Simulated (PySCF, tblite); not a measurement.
# C4H7N: changes of charge, part 2 of 2

tblite 0.8.0 and PySCF 2.14.0. Atoms count from 0. The steps go on from the part before.

## (9) Harmonic vibrations with GFN2-xTB

Job settings and geometry (Å):

```
{"job": {"kind": "ir", "xc": "GFN2-xTB", "basis": "xTB"}, "charge": 1, "multiplicity": 2}
C      1.009566     1.515319     1.032018
C      0.938800     0.184530     0.700867
N      0.005592    -0.302745    -0.076372
C     -1.140277    -0.057740    -0.853993
C     -0.544698    -1.425418    -0.711708
H      0.290921     2.229170     0.661160
H      1.792650     1.878452     1.675357
H      1.667457    -0.526244     1.078403
H     -1.008383     0.495945    -1.778319
H     -2.057506     0.189432    -0.328761
H     -1.030452    -2.166576    -0.084219
H      0.017960    -1.860675    -1.532052
```

Log:

```text
mode    cm-1     km/mol
  1     146.4      3.07
  2     204.0      0.03
  3     219.5      0.36
  4     483.6      0.19
  5     512.9      2.75
  6     742.6     13.30
  7     765.3      2.01
  8     861.2     19.74
  9     876.7     20.29
 10     963.4      9.85
 11     975.4     11.58
 12    1053.7      4.76
 13    1067.0     22.16
 14    1081.3      4.61
 15    1084.9      0.11
 16    1089.9     25.44
 17    1176.3      3.49
 18    1242.8      4.19
 19    1316.0     31.49
 20    1381.5     53.01
 21    1407.9     30.45
 22    1455.6      5.90
 23    1630.9      5.04
 24    3031.0      1.10
 25    3033.3     23.09
 26    3036.2      2.53
 27    3037.2     16.88
 28    3045.5     16.64
 29    3097.9     30.45
 30    3146.9     19.88
ZPE 258.196  H(298)-E 275.413  G(298)-E 182.259 kJ/mol  S 312.44 J/(mol K)
```

Which atoms move in the most intense modes:

```
cm⁻¹  km/mol                                 atoms
 877    20.3                      H7 44 %, H5 10 %
1067    22.2  C3 28 %, N2 27 %, H11 13 %, H10 13 %
1090    25.4  C4 23 %, H11 15 %, H10 15 %, N2 12 %
1316    31.5    H6 33 %, H5 25 %, C1 19 %, H7 13 %
1382    53.0  H11 24 %, H10 24 %, H9 22 %, H8 22 %
1408    30.4  H8 17 %, H9 17 %, H11 15 %, H10 15 %
3033    23.1                    H11 48 %, H10 43 %
3098    30.4                      H5 68 %, H6 27 %
```

## (10) Relaxing the molecule at PBE0-D3(BJ)/def2-SVP

This step treats C₄H₇N+ (doublet), labelled `[CH2]C=[N+]1CC1` (the label fixes atoms and charge, not where charge and spin sit).

The job, as its differences from that of step 9:

```diff
@@ -1,2 +1,2 @@
-{"job": {"kind": "ir", "xc": "GFN2-xTB", "basis": "xTB"}, "charge": 1, "multiplicity": 2}
+{"job": {"xc": "PBE0", "basis": "def2-SVP", "d3": "d3bj", "grid": 1, "kind": "geom"}, "charge": 1, "multiplicity": 2}
 C      1.009566     1.515319     1.032018
```

Log:

```text
step   0  E = -210.63681956  max force = 0.012481
step   1  E = -210.63870598  max force = 0.001541
step   2  E = -210.63871792  max force = 0.000093
optimisation converged
```

It took 15 s on 1 thread of Arm Neoverse V2, shared host.

Step by step:

```
step  energy from step 0 (eV)  largest force component (eV/Å)
   0                   0.0000                          0.6418
   1                  -0.0513                          0.0792
   2                  -0.0517                          0.0048
```

Distances of close pairs at the start and the end, largest changes first:

```
  bond  before (Å)  after (Å)  change (Å)
 C0–C1       1.373      1.397      +0.023
 N2–C4       1.402      1.422      +0.019
 N2–C3       1.406      1.425      +0.019
 C0–H6       1.077      1.092      +0.015
 C0–H5       1.079      1.094      +0.015
 C3–H9       1.085      1.097      +0.011
 C3–H8       1.086      1.097      +0.011
C4–H10       1.086      1.097      +0.011
```

The end geometry stands in the next job.

```
                         at the end point                 value
  point group (found at 0.08 Å tolerance)                    Cs
rotational constants (GHz, main isotopes)  15.129, 3.565, 3.005
                                     ⟨S²⟩                 0.772
```

## (11) Harmonic vibrations (C₄H₇N+ (doublet), [CH2]C=[N+]1CC1): PBE0-D3(BJ)/def2-SVP

Job settings and geometry (Å):

```
{"job": {"xc": "PBE0", "basis": "def2-SVP", "d3": "d3bj", "grid": 2, "kind": "hessian"}, "charge": 1, "multiplicity": 2}
C      1.008701     1.532888     1.042942
C      0.941689     0.179747     0.703896
N      0.012683    -0.302859    -0.077996
C     -1.150809    -0.064542    -0.865389
C     -0.551611    -1.437063    -0.723582
H      0.275902     2.250230     0.662947
H      1.805417     1.888668     1.699522
H      1.675202    -0.541289     1.083581
H     -0.994546     0.491964    -1.797311
H     -2.064825     0.178728    -0.310306
H     -1.040055    -2.168650    -0.068442
H      0.029585    -1.854868    -1.554621
```

Log:

```text
coarse grid: 9752 points
cycle   1  E = -210.5850429615  dE =  9.453e-01  |g| = 2.040e-01  |ddm| = 2.453e+00
cycle   2  E = -210.5600325433  dE =  2.501e-02  |g| = 3.330e-01  |ddm| = 5.271e-01
cycle   3  E = -210.6102416728  dE = -5.021e-02  |g| = 3.066e-02  |ddm| = 2.680e-01
cycle   4  E = -210.6107956561  dE = -5.540e-04  |g| = 2.253e-02  |ddm| = 4.821e-02
cycle   5  E = -210.6111303557  dE = -3.347e-04  |g| = 7.167e-03  |ddm| = 2.685e-02
cycle   6  E = -210.6111834472  dE = -5.309e-05  |g| = 3.827e-03  |ddm| = 1.170e-02
cycle   7  E = -210.6111985773  dE = -1.513e-05  |g| = 9.623e-04  |ddm| = 7.163e-03
cycle   8  E = -210.6111995714  dE = -9.941e-07  |g| = 3.419e-04  |ddm| = 1.957e-03
final grid: 93432 points
cycle   9  E = -210.6387352224  dE = -2.224e-05  |g| = 3.898e-03  |ddm| = 1.334e-02
cycle  10  E = -210.6387356732  dE = -4.507e-07  |g| = 3.941e-03  |ddm| = 7.480e-03
cycle  11  E = -210.6387433936  dE = -7.720e-06  |g| = 8.645e-04  |ddm| = 3.862e-03
cycle  12  E = -210.6387437281  dE = -3.345e-07  |g| = 9.895e-05  |ddm| = 6.914e-04
cycle  13  E = -210.6387437374  dE = -9.286e-09  |g| = 5.093e-05  |ddm| = 1.500e-04
cycle  14  E = -210.6387437403  dE = -2.901e-09  |g| = 3.160e-05  |ddm| = 9.630e-05
cycle  15  E = -210.6387437416  dE = -1.290e-09  |g| = 1.066e-05  |ddm| = 6.551e-05
cycle  16  E = -210.6387437418  dE = -2.091e-10  |g| = 4.140e-06  |ddm| = 3.678e-05
cycle  17  E = -210.6387437418  dE = -1.125e-11  |g| = 1.235e-06  |ddm| = 5.582e-06
converged SCF energy = -210.6387437418

mode    cm-1
  1     142.5
  2     216.2
  3     263.1
  4     502.7
  5     516.0
  6     741.2
  7     769.6
  8     869.9
  9     941.2
 10     980.8
 11    1032.6
 12    1062.6
 13    1131.9
 14    1142.9
 15    1152.1
 16    1152.2
 17    1193.0
 18    1244.1
 19    1396.1
 20    1429.0
 21    1458.7
 22    1514.3
 23    1660.3
 24    3129.8
 25    3134.5
 26    3184.5
 27    3209.8
 28    3238.9
 29    3245.8
 30    3314.1
ZPE 268.982  H(298)-E 285.802  G(298)-E 193.335 kJ/mol  S 310.14 J/(mol K)
```

Run time: 4.9 min. Hardware: 1 thread of Arm Neoverse V2, shared host; peak memory 1.7 GiB.

Zero-point energy 268.98 kJ/mol (xTB gave 258.20).

## (12) Single point (C4H7N): wB97X-D3(BJ)/ma-def2-TZVP

Geometry: PBE0-D3(BJ)/def2-SVP, that of another charge or spin state.

The job, as its differences from that of step 11:

```diff
@@ -1,2 +1,2 @@
-{"job": {"xc": "PBE0", "basis": "def2-SVP", "d3": "d3bj", "grid": 2, "kind": "hessian"}, "charge": 1, "multiplicity": 2}
+{"job": {"kind": "sp", "xc": "wB97X", "basis": "ma-def2-TZVP", "d3": "d3bj", "grid": 2}, "charge": 0, "multiplicity": 1}
 C      1.008701     1.532888     1.042942
```

Log:

```text
coarse grid: 9752 points
cycle   1  E = -211.4533373968  dE =  9.632e-01  |g| = 3.320e-01  |ddm| = 2.447e+00
cycle   2  E = -211.4688259209  dE = -1.549e-02  |g| = 2.765e-01  |ddm| = 4.738e-01
cycle   3  E = -211.4870137763  dE = -1.819e-02  |g| = 4.289e-02  |ddm| = 1.866e-01
cycle   4  E = -211.4874359959  dE = -4.222e-04  |g| = 3.084e-02  |ddm| = 5.804e-02
cycle   5  E = -211.4876299974  dE = -1.940e-04  |g| = 3.041e-03  |ddm| = 1.922e-02
cycle   6  E = -211.4876369513  dE = -6.954e-06  |g| = 1.499e-03  |ddm| = 8.429e-03
final grid: 93432 points
cycle   7  E = -211.4710664183  dE = -3.893e-05  |g| = 2.620e-03  |ddm| = 4.532e-02
cycle   8  E = -211.4710675470  dE = -1.129e-06  |g| = 2.019e-03  |ddm| = 5.042e-03
cycle   9  E = -211.4710683809  dE = -8.338e-07  |g| = 3.716e-04  |ddm| = 1.371e-03
cycle  10  E = -211.4710684262  dE = -4.532e-08  |g| = 2.656e-04  |ddm| = 6.600e-04
cycle  11  E = -211.4710684431  dE = -1.690e-08  |g| = 4.850e-05  |ddm| = 2.656e-04
cycle  12  E = -211.4710684448  dE = -1.709e-09  |g| = 3.174e-05  |ddm| = 1.615e-04
converged SCF energy = -211.4710684448
```

It took 8.7 s on 1 thread of Arm Neoverse V2, shared host; peak memory 0.68 GiB.

## (13) Single point (C4H7N+ (doublet), [CH2]C=[N+]1CC1): wB97X-D3(BJ)/ma-def2-TZVP

Geometry: PBE0-D3(BJ)/def2-SVP.

The job, as its differences from that of step 12:

```diff
@@ -1,2 +1,2 @@
-{"job": {"kind": "sp", "xc": "wB97X", "basis": "ma-def2-TZVP", "d3": "d3bj", "grid": 2}, "charge": 0, "multiplicity": 1}
+{"job": {"kind": "sp", "xc": "wB97X", "basis": "ma-def2-TZVP", "d3": "d3bj", "grid": 2}, "charge": 1, "multiplicity": 2}
 C      1.008701     1.532888     1.042942
```

Log:

```text
final grid: 93432 points
cycle   1  E = -211.1840805254  dE = -2.859e-02  |g| = 2.144e-01  |ddm| = 4.023e-01
cycle   2  E = -211.1904386999  dE = -6.358e-03  |g| = 1.885e-01  |ddm| = 2.210e-01
cycle   3  E = -211.2046649354  dE = -1.423e-02  |g| = 2.849e-02  |ddm| = 1.046e-01
cycle   4  E = -211.2051422938  dE = -4.774e-04  |g| = 9.644e-03  |ddm| = 1.901e-02
cycle   5  E = -211.2053326641  dE = -1.904e-04  |g| = 4.395e-03  |ddm| = 1.778e-02
cycle   6  E = -211.2053689962  dE = -3.633e-05  |g| = 1.716e-03  |ddm| = 7.744e-03
cycle   7  E = -211.2053750195  dE = -6.023e-06  |g| = 5.222e-04  |ddm| = 4.095e-03
cycle   8  E = -211.2053753446  dE = -3.251e-07  |g| = 1.784e-04  |ddm| = 8.719e-04
cycle   9  E = -211.2053753924  dE = -4.783e-08  |g| = 5.548e-05  |ddm| = 3.451e-04
cycle  10  E = -211.2053753959  dE = -3.467e-09  |g| = 1.925e-05  |ddm| = 1.130e-04
converged SCF energy = -211.2053753959
```

Wall time 19 s (1 thread of Arm Neoverse V2, shared host); peak memory 0.81 GiB.

## (14) Single point (C4H7N): wB97X-D3(BJ)/ma-def2-TZVP in dimethylsulfoxide

Geometry: PBE0-D3(BJ)/def2-SVP.

Job settings and geometry (Å):

```
{"job": {"kind": "sp", "xc": "wB97X", "basis": "ma-def2-TZVP", "d3": "d3bj", "grid": 2, "solvent": "dimethylsulfoxide"}, "charge": 0, "multiplicity": 1}
C      1.038376     1.451297     0.791384
C      0.797522     0.134569     0.818531
N     -0.390519    -0.486172     0.451492
C     -1.177394    -0.044600    -0.661082
C     -0.482243    -1.363695    -0.685684
H      0.295109     2.164672     0.425941
H      1.981634     1.845689     1.171211
H      1.547550    -0.564340     1.206501
H     -0.759413     0.747283    -1.295914
H     -2.260000     0.009071    -0.504636
H     -1.044010    -2.292894    -0.540350
H      0.392620    -1.446059    -1.342959
```

Log:

```text
final grid: 93432 points
cycle   1  E = -211.5002398397  dE = -5.783e-04  |g| = 1.549e-02  |ddm| = 1.875e-01
cycle   2  E = -211.5003016401  dE = -6.180e-05  |g| = 1.294e-02  |ddm| = 5.578e-02
cycle   3  E = -211.5003372304  dE = -3.559e-05  |g| = 2.674e-03  |ddm| = 1.214e-02
cycle   4  E = -211.5003418927  dE = -4.662e-06  |g| = 1.239e-03  |ddm| = 1.274e-02
cycle   5  E = -211.5003426008  dE = -7.081e-07  |g| = 2.639e-04  |ddm| = 4.508e-03
cycle   6  E = -211.5003426434  dE = -4.261e-08  |g| = 1.034e-04  |ddm| = 9.927e-04
cycle   7  E = -211.5003426493  dE = -5.840e-09  |g| = 3.321e-05  |ddm| = 4.587e-04
converged SCF energy = -211.5003426493
```

It took 7.9 s on 1 thread of Arm Neoverse V2, shared host; peak memory 0.81 GiB.

## (15) Single point (C₄H₇N+ (doublet), [CH2]C=[N+]1CC1): wB97X-D3(BJ)/ma-def2-TZVP in dimethylsulfoxide

Geometry: PBE0-D3(BJ)/def2-SVP.

Job settings and geometry (Å):

```
{"job": {"kind": "sp", "xc": "wB97X", "basis": "ma-def2-TZVP", "d3": "d3bj", "grid": 2, "solvent": "dimethylsulfoxide"}, "charge": 1, "multiplicity": 2}
C      1.008701     1.532888     1.042942
C      0.941689     0.179747     0.703896
N      0.012683    -0.302859    -0.077996
C     -1.150809    -0.064542    -0.865389
C     -0.551611    -1.437063    -0.723582
H      0.275902     2.250230     0.662947
H      1.805417     1.888668     1.699522
H      1.675202    -0.541289     1.083581
H     -0.994546     0.491964    -1.797311
H     -2.064825     0.178728    -0.310306
H     -1.040055    -2.168650    -0.068442
H      0.029585    -1.854868    -1.554621
```

Log:

```text
final grid: 93432 points
cycle   1  E = -211.2946785485  dE = -3.669e-04  |g| = 1.066e-02  |ddm| = 9.584e-02
cycle   2  E = -211.2946992931  dE = -2.074e-05  |g| = 1.014e-02  |ddm| = 2.688e-02
cycle   3  E = -211.2947419437  dE = -4.265e-05  |g| = 1.486e-03  |ddm| = 6.206e-03
cycle   4  E = -211.2947441013  dE = -2.158e-06  |g| = 6.569e-04  |ddm| = 4.652e-03
cycle   5  E = -211.2947446378  dE = -5.365e-07  |g| = 2.902e-04  |ddm| = 1.569e-03
cycle   6  E = -211.2947448094  dE = -1.716e-07  |g| = 1.415e-04  |ddm| = 5.617e-04
cycle   7  E = -211.2947448665  dE = -5.707e-08  |g| = 5.771e-05  |ddm| = 4.237e-04
cycle   8  E = -211.2947448742  dE = -7.716e-09  |g| = 2.258e-05  |ddm| = 1.444e-04
converged SCF energy = -211.2947448742
```

Run time: 13 s. Hardware: 1 thread of Arm Neoverse V2, shared host; peak memory 0.81 GiB.

## (16) Changes of charge: wB97X-D3(BJ)/ma-def2-TZVP

This step combines the energies above: geometries from PBE0-D3(BJ)/def2-SVP, zero-point and thermal terms from PBE0-D3(BJ)/def2-SVP.

Job settings and geometry (Å):

```
{"job": {"kind": "rx", "dirs": [1], "geom": {"xc": "PBE0", "basis": "def2-SVP", "d3": "d3bj", "grid": 1}, "hess": 1, "level": {"xc": "wB97X", "basis": "ma-def2-TZVP", "d3": "d3bj", "solvents": ["dimethylsulfoxide"]}}, "charge": 0, "multiplicity": 1}
C      1.038376     1.451297     0.791384
C      0.797522     0.134569     0.818531
N     -0.390519    -0.486172     0.451492
C     -1.177394    -0.044600    -0.661082
C     -0.482243    -1.363695    -0.685684
H      0.295109     2.164672     0.425941
H      1.981634     1.845689     1.171211
H      1.547550    -0.564340     1.206501
H     -0.759413     0.747283    -1.295914
H     -2.260000     0.009071    -0.504636
H     -1.044010    -2.292894    -0.540350
H      0.392620    -1.446059    -1.342959
```

Output (the driver's rows laid out field by field):

```text
ionisation and electron attachment, wB97X-D3(BJ)/ma-def2-TZVP // PBE0-D3(BJ)/def2-SVP

row 1
  change                  oxidation
  charge                  1
  multiplicity            2
  vertical_ev             8.4406
  vertical_s2             0.776
  formula                 C4H7N
  smiles                  [CH2]C=[N+]1CC1
  kept                    yes
  pieces                  1
  point_group             Cs
  adiabatic_electronic_ev 7.8706
  adiabatic_ev            7.8435
  free_energy_ev          7.8162
  s2                      0.775
  bonds_moved             1 2 1.39 1.307; 0 1 1.339 1.397; 2 4 1.439 1.422; 3 4 1.491 1.504
  spin_on                 0 C 0.698; 2 N 0.414; 1 C -0.101
  charge_moved            2 N 0.258; 0 C 0.217
  vertical_back_ev        7.2299
  relaxation_parent_ev    0.6408
  relaxation_ion_ev       0.5699
  reorganisation_ev       1.2107
  solution                solvent dimethylsulfoxide, absolute_potential_v 5.5402, solvation_parent_kj -15.04, solvation_ion_kj -234.64
```

It took 9 min on 1 thread of Arm Neoverse V2, shared host; peak memory 0.81 GiB.

Energy taken up on oxidation, or given off on reduction (eV; adiabatic with zero-point energy):

```
                    change          product  vertical  adiabatic  free energy  reorganisation  ⟨S²⟩
oxidation (multiplicity 2)  [CH2]C=[N+]1CC1      8.44       7.84         7.82            1.21  0.78
```

On oxidation to multiplicity 2 charge changes most on N2 (+0.26 e), C0 (+0.22 e); the spin sits on C0 (0.70), N2 (0.41), C1 (-0.10); the bond C1–N2 goes from 1.390 to 1.307 Å; the absolute potential is 5.54 V in dimethylsulfoxide.

## (17) What came out

This closing draws on all 2 parts.

| quantity | value |
| --- | --- |
| strongest single infrared mode (GFN2-xTB) | 1693 cm⁻¹, 146 km/mol |
| zero-point energy (GFN2-xTB) | 63.0 kcal/mol |
| point group | C1 |
| rotational constants (main isotopes) | 13.53, 3.91, 3.38 GHz |
| surface potential, least and greatest | -1.31 V and 0.88 V |
| ionisation energy (wB97X-D3(BJ)/ma-def2-TZVP) | vertical 8.44 eV, adiabatic 7.84 eV |

No mode is imaginary among the 30: a minimum at this level. The strongest single mode, at 1693 cm⁻¹, moves mainly C1 and C0. Unscaled tight-binding wavenumbers are off by several per cent, some by more. Its intensities can rank the bands wrongly. Over 3 steps the energy fell by 0.047 eV; of the close pairs, C0–H6 changed most, 1.074 to 1.091 Å (PBE0/def2-SVP). At wB97X-D3(BJ)/ma-def2-TZVP, relaxation with the zero-point term after oxidation moves the energy taken up from 8.44 eV (vertical) to 7.84 eV (adiabatic, with zero-point energy).
